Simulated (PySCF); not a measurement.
Gas-phase reaction: CH2F2 + C4H6 (cyclic) → 2 CH2F + C3H4 (propyne)

Method: PySCF energies plus ideal-gas RRHO corrections (1 bar). † marks an energy on the PBE0/def2-TZVP geometry and frequencies; other levels use their own. MP2 freezes the core. 6-31G* has spherical d functions here. Open shells (unrestricted): CH2F (multiplicity 2); the rest are closed-shell singlets. B3LYP is the form with VWN-RPA correlation. CH2F: computed as isolated molecules; such fragments, hydroxides, amides, oligomers or adducts are transient or little studied in the gas. MP2 isn't extrapolated to the basis-set limit; its ΔH°(298 K) is 428.8 kJ in def2-SVP and 426.9 kJ in def2-TZVPP. The harmonic model lacks anharmonicity and excited electronic states, which grow with temperature; levels with a mode under 35 cm⁻¹ are left out.

ΔH° and ΔS° at 298 K: B3LYP/6-31G* 408 kJ, 210 J/K; M06-2X/def2-TZVP† 411 kJ, 211 J/K; MP2/def2-TZVPP† 427 kJ, 211 J/K; PBE0/def2-QZVP† 413 kJ, 211 J/K.

Task: With the heat capacities included, give log10 K (1 bar) at 600, 1000, 1400, 2000, 2500 K from B3LYP/6-31G*, M06-2X/def2-TZVP†, MP2/def2-TZVPP†, PBE0/def2-QZVP†.

Result: 
```tsv
T (K)	B3LYP/6-31G*	M06-2X/def2-TZVP†	MP2/def2-TZVPP†	PBE0/def2-QZVP†
600	-24.2	-24.5	-25.9	-24.7
1000	-9.8	-10.0	-10.8	-10.1
1400	-3.7	-3.8	-4.4	-3.9
2000	0.8	0.8	0.4	0.7
2500	2.9	2.9	2.5	2.8
```
